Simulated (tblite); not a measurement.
# C3H5Cl (2-chloropropene): IPEA1-xTB

What is the vertical ionisation energy of C3H5Cl (2-chloropropene) at IPEA1-xTB? Input form: a Python script.

Program for the calculation: tblite 0.8.0.

14 further runs of the same task are left out: 14 set aside as unsound or not needed.

### Step 1. The molecule

C3H5Cl has 9 atoms, charge 0, and is taken as a singlet. As SMILES, `C=C(C)Cl`. Geometry: relaxed at PBE0-D4/def2-TZVP.

Bond lengths: C1–C2 1.323 Å, C2–C3 1.486 Å, C2–Cl4 1.739 Å, C1–H5 1.081 Å, C1–H6 1.083 Å, C3–H7 1.093 Å, C3–H8 1.093 Å, C3–H9 1.091 Å. Some angles: C1–C2–C3 126.4°, C1–C2–Cl4 119.8°, C3–C2–Cl4 113.8°, C2–C1–H5 122.1°, C2–C1–H6 119.5°, C2–C3–H7 110.6°, C2–C3–H8 110.6°, C2–C3–H9 110.3°, H5–C1–H6 118.4°, H7–C3–H8 107.3°.

### Step 2. Energy and gradient at IPEA1-xTB

Contents of run.py:

```python
"""IPEA1-xTB energy and gradient"""
import json
import numpy as np
from tblite.interface import Calculator

symbols = ["C", "C", "C", "Cl", "H", "H", "H", "H", "H"]
numbers = np.array([6, 6, 6, 17, 1, 1, 1, 1, 1])
positions = np.array([
    [-0.231310, 1.302260, -0.474160],
    [-0.190530, -0.019610, -0.427330],
    [0.323140, -0.847030, 0.695450],
    [-0.777200, -0.951810, -1.773520],
    [-0.621600, 1.834610, -1.330690],
    [0.135450, 1.878140, 0.367040],
    [-0.459760, -1.507750, 1.076110],
    [1.148070, -1.480680, 0.360190],
    [0.673750, -0.208140, 1.506920],
]) / 0.529177210903  # angstrom to bohr

calc = Calculator("IPEA1-xTB", numbers, positions, charge=0, uhf=0)
calc.set("verbosity", 0)
calc.set("accuracy", 0.1)
calc.add("spin-polarization", 1.0)
res = calc.singlepoint()

print(f"Energy: {res.get('energy'):.8f} Eh")
eps = np.atleast_2d(res.get("orbital-energies")) * 27.211386
occ = np.atleast_2d(res.get("orbital-occupations"))
filled = occ.sum(axis=0) if eps.shape[0] == 1 else occ[0]
homo = np.nonzero(filled > 0.5)[0].max()
print(f"HOMO {eps[0, homo]:.4f} eV")
if homo + 1 < eps.shape[1]:
    print(f"LUMO {eps[0, homo + 1]:.4f} eV, gap {eps[0, homo + 1] - eps[0, homo]:.4f} eV")
mu = res.get("dipole") * 2.541746
print(f"|mu|: {np.linalg.norm(mu):.4f} D, components " + " ".join(f"{c:.4f}" for c in mu))
q = res.get("charges")
g = res.get("gradient")
print("atom     charge      dE/dx        dE/dy        dE/dz   (Eh/bohr)")
for i, s in enumerate(symbols):
    print(f"{s:<2}{i + 1:<3} {q[i]:9.4f} {g[i, 0]:12.7f} {g[i, 1]:12.7f} {g[i, 2]:12.7f}")
print(f"gradient norm {np.linalg.norm(g):.6f} Eh/bohr")
out = {k: np.asarray(res.get(k)).tolist() for k in ("energy", "gradient", "charges", "dipole", "orbital-energies", "orbital-occupations")}
out.update(symbols=symbols, positions=(positions * 0.529177210903).tolist())
json.dump(out, open("results.json", "w"))
```

Started as:

```sh
python run.py
```

The program printed:

```text
Energy: -14.38615855 Eh
HOMO -11.6076 eV
LUMO -5.8796 eV, gap 5.7280 eV
|mu|: 2.8542 D, components 1.0444 1.1807 2.3794
atom     charge      dE/dx        dE/dy        dE/dz   (Eh/bohr)
C 1     -0.0611    0.0003082    0.0089742    0.0009830
C 2      0.0543    0.0043219    0.0045876    0.0098236
C 3     -0.0549    0.0012951    0.0017009    0.0029976
Cl4     -0.1575   -0.0062434   -0.0100764   -0.0143269
H 5      0.0485   -0.0011746   -0.0021013   -0.0026967
H 6      0.0472    0.0017944   -0.0024974    0.0039299
H 7      0.0429    0.0006648   -0.0005889   -0.0002841
H 8      0.0429   -0.0006374   -0.0005976    0.0002864
H 9      0.0377   -0.0003289    0.0005989   -0.0007128
gradient norm 0.024856 Eh/bohr
```

It took 0.1 s on 1 thread of Intel Xeon 6975P-C (Granite Rapids), shared host.

### Step 3. The doublet cation at the same level

Contents of script.py:

```python
"""IPEA1-xTB energy and gradient"""
import json
import numpy as np
from tblite.interface import Calculator
from tblite.interface import symbols_to_numbers

geometry = """
C     -0.231310     1.302260    -0.474160
C     -0.190530    -0.019610    -0.427330
C      0.323140    -0.847030     0.695450
Cl    -0.777200    -0.951810    -1.773520
H     -0.621600     1.834610    -1.330690
H      0.135450     1.878140     0.367040
H     -0.459760    -1.507750     1.076110
H      1.148070    -1.480680     0.360190
H      0.673750    -0.208140     1.506920
"""
lines = [l.split() for l in geometry.strip().splitlines()]
symbols = [l[0] for l in lines]
numbers = np.array(symbols_to_numbers(symbols))
positions = np.array([l[1:4] for l in lines], float) / 0.529177210903

xtb = Calculator("IPEA1-xTB", numbers, positions, charge=1, uhf=1)
xtb.set("accuracy", 0.1)
xtb.add("spin-polarization", 1.0)
result = xtb.singlepoint()

print(f"E(total): {result.get('energy') * 2625.4996:.8f} kJ/mol")
eps = np.atleast_2d(result.get("orbital-energies")) * 27.211386
occ = np.atleast_2d(result.get("orbital-occupations"))
filled = occ.sum(axis=0) if eps.shape[0] == 1 else occ[0]
homo = np.nonzero(filled > 0.5)[0].max()
print("  MO   occupation   energy/eV")
for i in range(max(0, homo - 4), min(eps.shape[1], homo + 5)):
    print(f"{i + 1:4d} {filled[i]:10.4f} {eps[0, i]:12.4f}")
mu = result.get("dipole") * 2.541746
print(f"dipole: {np.linalg.norm(mu):.4f} D, components " + " ".join(f"{c:.4f}" for c in mu))
q = result.get("charges")
g = result.get("gradient")
print("atom     charge      dE/dx        dE/dy        dE/dz   (Eh/bohr)")
for i, s in enumerate(symbols):
    print(f"{s:<2}{i + 1:<3} {q[i]:9.4f} {g[i, 0]:12.7f} {g[i, 1]:12.7f} {g[i, 2]:12.7f}")
print(f"gradient norm {np.linalg.norm(g):.6f} Eh/bohr")
out = {k: np.asarray(result.get(k)).tolist() for k in ("energy", "gradient", "charges", "dipole", "orbital-energies", "orbital-occupations")}
out.update(symbols=symbols, positions=(positions * 0.529177210903).tolist())
json.dump(out, open("results.json", "w"))
```

Started as:

```sh
python script.py
```

The program printed:

```text
------------------------------------------------------------
  cycle        total energy    energy error   density error
------------------------------------------------------------
      1     -13.77306117910  -1.3992901E+01   3.5957151E-01
      2     -13.79633484415  -2.3273665E-02   1.8087473E-01
      3     -13.68019161381   1.1614323E-01   2.1317227E-01
      4     -13.83099860281  -1.5080699E-01   6.1835064E-02
      5     -13.85344879840  -2.2450196E-02   2.8579386E-02
      6     -13.85436570994  -9.1691154E-04   2.6140905E-02
      7     -13.85386030574   5.0540420E-04   2.9714263E-02
      8     -13.85671374713  -2.8534414E-03   7.3620727E-03
      9     -13.85687615977  -1.6241264E-04   8.1053989E-04
     10     -13.85687677090  -6.1113455E-07   4.2011094E-04
     11     -13.85687730698  -5.3607730E-07   7.3972144E-05
     12     -13.85687729740   9.5870014E-09   8.4777303E-05
     13     -13.85687732096  -2.3560732E-08   2.6547676E-05
     14     -13.85687732346  -2.5066171E-09   2.5958295E-06
     15     -13.85687732347  -1.0270895E-11   1.3862360E-06
------------------------------------------------------------

 total:                                   0.007 sec
E(total): -36381.22587003 kJ/mol
  MO   occupation   energy/eV
   8     1.0000     -19.2823
   9     1.0000     -18.9657
  10     1.0000     -18.8362
  11     1.0000     -18.2482
  12     1.0000     -17.6268
  13     0.0000     -12.0131
  14     0.0000     -11.3634
  15     0.0000     -10.4250
  16     0.0000      -8.1664
dipole: 1.4413 D, components -0.4781 0.8708 -1.0443
atom     charge      dE/dx        dE/dy        dE/dz   (Eh/bohr)
C 1      0.0713    0.0035621   -0.0488673    0.0063315
C 2      0.1352    0.0026426    0.0932862    0.0091009
C 3     -0.0376    0.0040147   -0.0158534    0.0083483
Cl4      0.1942   -0.0126958   -0.0273362   -0.0293746
H 5      0.1480   -0.0005361   -0.0026705   -0.0012931
H 6      0.1461    0.0013534   -0.0021079    0.0029622
H 7      0.1239    0.0003046    0.0017485    0.0022798
H 8      0.1240    0.0014259    0.0017650    0.0017700
H 9      0.0948   -0.0000715    0.0000354   -0.0001251
gradient norm 0.115681 Eh/bohr
```

Run time: 0.1 s. Hardware: 1 thread of Intel Xeon 6975P-C (Granite Rapids), shared host.

### Step 4. Outcome

Level: IPEA1-xTB.

| quantity | value |
| --- | --- |
| singlet C3H5Cl: total energy | -14.38616 Eh |
| singlet C3H5Cl: dipole moment | 2.85 D |
| singlet C3H5Cl: HOMO energy | -11.61 eV |
| singlet C3H5Cl: LUMO energy | -5.88 eV |
| singlet C3H5Cl: HOMO–LUMO gap | 5.73 eV |
| singlet C3H5Cl: largest force on an atom | 0.956 eV/Å |
| doublet cation: total energy | -13.85688 Eh |
| doublet cation: HOMO energy (as the program lists it) | -17.63 eV |
| doublet cation: LUMO energy (as the program lists it) | -12.01 eV |
| doublet cation: largest force on an atom | 4.822 eV/Å |
| vertical ionisation energy (to the doublet cation) | 14.402 eV |

In words: The vertical ionisation energy comes to 14.40 eV (1390 kJ/mol). The largest force (singlet C3H5Cl) is 0.96 eV/Å: the shape isn't a stationary point for this species at this level. No empirical shift is applied, and without it xTB methods put this difference several eV too high. Mulliken charges (singlet C3H5Cl) run from -0.16 on Cl4 to +0.05 on C2.
